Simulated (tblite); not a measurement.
# IPEA1-xTB run of C4H3S− (SMILES C#C/C=C/[S-])

Aim: the energy change on altering one bond length of C4H3S− at IPEA1-xTB, from 2 runs. Input form: an ASE script.

The results are computed with tblite 0.8.0.

6 further runs of the same task are left out: 6 set aside as unsound or not needed.

### 1 The system as given

C4H3S− has 8 atoms, charge -1, and is taken as a singlet. As SMILES, `C#C/C=C/[S-]`. The coordinates come from a GFN2-xTB relaxation.

Bond lengths: C1–C2 1.208 Å, C2–C3 1.395 Å, C3–C4 1.358 Å, C4–S5 1.692 Å, C1–H6 1.050 Å, C3–H7 1.084 Å, C4–H8 1.092 Å. Angles: C1–C2–C3 178.8°, C2–C3–C4 123.1°, C3–C4–S5 126.1°, C2–C1–H6 177.9°, C2–C3–H7 117.2°, C4–C3–H7 119.8°, C3–C4–H8 118.1°, S5–C4–H8 115.8°.

### 2 Energy and gradient at IPEA1-xTB

job.py reads:

```python
import json
import numpy as np
from ase import Atoms
from ase.units import Bohr
from tblite.ase import TBLite
from ase.units import kJ, mol as mol_
from ase.units import Debye

system = Atoms(["C", "C", "C", "C", "S", "H", "H", "H"], positions=Bohr * np.array([
    [-0.959471, 1.630871, 3.657187],
    [-0.013606, 0.817741, 1.745049],
    [1.112765, -0.076950, -0.463380],
    [-0.215750, -1.151372, -2.377937],
    [1.000553, -2.285586, -5.109309],
    [-1.809224, 2.273076, 5.332108],
    [3.147074, 0.111702, -0.618054],
    [-2.262323, -1.319482, -2.165664],
]))
start = system.get_positions()

system.calc = TBLite(
    method="IPEA1-xTB",
    charge=-1,
    multiplicity=1,
    accuracy=0.1,
    spin_polarization=1.0,
)
print(f"Energy: {system.get_potential_energy() / (kJ / mol_):.6f} kJ/mol")
print(f"Dipole: {np.linalg.norm(system.get_dipole_moment()) / Debye:.4f} D")
for a, q in zip(system, system.get_charges()):
    print(f"{a.symbol}{a.index + 1} {q:+.4f}")
print("Forces (eV/angstrom):")
for a, F in zip(system, system.get_forces()):
    print(f"{a.symbol:<2} {F[0]:11.6f} {F[1]:11.6f} {F[2]:11.6f}")
json.dump(dict(energy=system.get_potential_energy(), forces=system.get_forces().tolist(), dipole=system.get_dipole_moment().tolist(), charges=system.get_charges().tolist(),
               symbols=system.get_chemical_symbols(), start=start.tolist(), final=system.positions.tolist()), open("results.json", "w"))
```

Command:

```bash
python job.py
```

The log of the run:

```text
------------------------------------------------------------
  cycle        total energy    energy error   density error
------------------------------------------------------------
      1     -15.05793516310  -1.5390811E+01   4.3287339E-01
      2     -15.11058019372  -5.2645031E-02   2.6378959E-01
      3     -14.85161719006   2.5896300E-01   2.2462831E-01
      4     -15.13591028747  -2.8429310E-01   5.3340011E-02
      5     -15.15531454589  -1.9404258E-02   1.3099915E-02
      6     -15.15582953699  -5.1499110E-04   3.2671352E-03
      7     -15.15585148506  -2.1948067E-05   2.5081595E-03
      8     -15.15590678647  -5.5301412E-05   3.3462442E-04
      9     -15.15590718296  -3.9649025E-07   1.2448144E-04
     10     -15.15590723606  -5.3092911E-08   1.0625402E-05
     11     -15.15590723656  -4.9980642E-10   1.9285327E-06
------------------------------------------------------------

 total:                                   0.022 sec
Energy: -39791.828975 kJ/mol
Dipole: 10.1376 D
C1 -0.1497
C2 -0.0619
C3 -0.0830
C4 +0.0037
S5 -0.7250
H6 +0.0159
H7 +0.0023
H8 -0.0023
Forces (eV/angstrom):
C     0.090073   -0.149704   -0.244557
C    -0.028732    0.191398    0.359590
C    -0.139918   -0.241180   -0.472851
C    -0.466242    0.280381    0.761925
S     0.376322   -0.233118   -0.604123
H    -0.083805    0.096662    0.182760
H     0.141209    0.039048    0.035179
H     0.111093    0.016512   -0.017923
```

It took 0.43 s on 1 thread of Intel Xeon at 2.50GHz (Skylake/Cascade Lake), shared host.

### 3 The distorted shape at the same level

run.py reads:

```python
# IPEA1-xTB energy and gradient with ASE
import json
import numpy as np
from ase import Atoms
from tblite.ase import TBLite
from ase.units import kJ, mol as mol_
from ase.units import Debye

mol = Atoms(
    symbols=["C", "C", "C", "C", "S", "H", "H", "H"],
    positions=[
        [-0.805737, 1.099731, 2.519590],
        [-0.305207, 0.669441, 1.507730],
        [0.588850, -0.040720, -0.245210],
        [-0.114170, -0.609280, -1.258350],
        [0.529470, -1.209480, -2.703730],
        [-1.255407, 1.439571, 3.405920],
        [1.665360, 0.059110, -0.327060],
        [-1.197170, -0.698240, -1.146020],
    ],
)
start = mol.get_positions()

mol.calc = TBLite(
    method="IPEA1-xTB",
    charge=-1,
    accuracy=0.1,
    spin_polarization=1.0,
    verbosity=0,
)
print(f"Energy: {mol.get_potential_energy() / (kJ / mol_):.6f} kJ/mol")
print(f"Dipole: {np.linalg.norm(mol.get_dipole_moment()) / Debye:.4f} D")
print("Charges:", np.round(mol.get_charges(), 4))
print("Forces (eV/angstrom):")
for a, F in zip(mol, mol.get_forces()):
    print(f"{a.symbol:<2} {F[0]:11.6f} {F[1]:11.6f} {F[2]:11.6f}")
json.dump(dict(energy=mol.get_potential_energy(), forces=mol.get_forces().tolist(), dipole=mol.get_dipole_moment().tolist(), charges=mol.get_charges().tolist(),
               symbols=mol.get_chemical_symbols(), start=start.tolist(), final=mol.positions.tolist()), open("results.json", "w"))
```

Command:

```bash
python run.py
```

The log of the run:

```text
Energy: -39375.316154 kJ/mol
Dipole: 8.7616 D
Charges: [-0.1377 -0.1187 -0.0748  0.0035 -0.6862  0.0161  0.0021 -0.0042]
Forces (eV/angstrom):
C     0.884134   -0.821651   -1.794690
C     2.206675   -1.635402   -4.175455
C    -2.523735    0.534315    1.817160
C    -0.760181    1.533601    3.488367
S     0.766214   -0.218609   -0.677243
H    -0.142474    0.152826    0.284796
H    -0.519422    0.468980    1.128648
H     0.088789   -0.014059   -0.071582
```

Run time: 0.51 s. Hardware: 1 thread of Intel Xeon at 2.50GHz (Skylake/Cascade Lake), shared host.

### 4 Results

Level: IPEA1-xTB.

| quantity | value |
| --- | --- |
| first shape: total energy | -15.15591 Eh |
| first shape: largest force on an atom | 0.936 eV/Å |
| distorted shape: total energy | -14.99727 Eh |
| distorted shape: largest force on an atom | 4.998 eV/Å |
| energy change with the C2–C3 bond stretched from 1.395 to 2.092 Å | 4.317 eV |

With the C2–C3 bond stretched from 1.395 to 2.092 Å the energy rises by 4.32 eV (417 kJ/mol). The first shape isn't relaxed at this level, so the change isn't measured from a minimum. The largest force (first shape) is 0.94 eV/Å: the shape isn't a stationary point for this species at this level.
